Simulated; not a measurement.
Energy of Zr in a hypothetical diamond structure (space group No. 227) less that of omega Zr (space group No. 191), by level of theory

No measured value is used here.

```csv
level (code),value (meV/atom)
PBE,2403
PBEsol,___
r²SCAN,2596
```

Problem. Fill in the missing entries.

Solution. 
- PBEsol, value (meV/atom): 2450

Each level is taken at its own relaxed cell. The program's density-functional and Hartree–Fock values are scalar-relativistic unless marked +SOC, with PAW data made under PBE.
